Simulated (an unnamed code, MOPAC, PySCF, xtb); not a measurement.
Pair of molecules: H2O (SMILES O) (first 3 atoms) with CH4O (SMILES CO); geometry from B3LYP-D3(BJ)/def2-TZVP, rigid monomers moved along the line of their centres of mass till H3···O5 is 2.64 Å.
(charge 0, multiplicity 1):
| atom | x (Å) | y (Å) | z (Å) |
|---|---|---|---|
| O | -0.1137 | 0.0485 | -0.3098 |
| H | 0.6602 | -0.1621 | -0.8404 |
| H | 0.0978 | -0.2565 | 0.5888 |
| C | 0.3029 | 0.7757 | 3.8021 |
| O | 0.4359 | -0.5136 | 3.1992 |
| H | -0.6847 | 1.2069 | 3.6189 |
| H | 1.0515 | 1.4143 | 3.3382 |
| H | 0.4908 | 0.7320 | 4.8783 |
| H | -0.2302 | -1.1031 | 3.5679 |

Monomers are frozen at their geometry in the pair; levels with a basis set take the counterpoise correction. Rows marked so take none.

Rows in 6-311+G**, 6-31G* carry no dispersion term and start afresh at each structure (6-31G* with six Cartesian d functions). The state that PM3, PM6 reach isn't checked.

Codes used: unnamed code (Gaussian orbitals); MOPAC for PM3, PM6 (differences of heats of formation); PySCF for 6-311+G** rows, 6-31G* rows, the dispersion terms; xtb for the GFN methods. Each number belongs to the level named beside it.

| level | interaction energy (meV) |
|---|---|
| PM3 | -59.9 |
| PM6 | -104.8 |
| GFN2-xTB | -122.3 |
| PBE-D3(BJ)/def2-TZVPPD | -148.8 |
| B3LYP/6-31G* | [?] |
| B3LYP/6-311+G** (no counterpoise) | -149.6 |
| B3LYP-D3(BJ)/def2-TZVPPD | -143.5 |
| PBE0-D3(BJ)/def2-TZVPPD | -146.2 |
| PBE0-D4/def2-TZVPPD | -144.9 |

What belongs in the gaps?


- B3LYP/6-31G*, interaction energy (meV): -135.3

The unnamed code is a program for electronic structure.
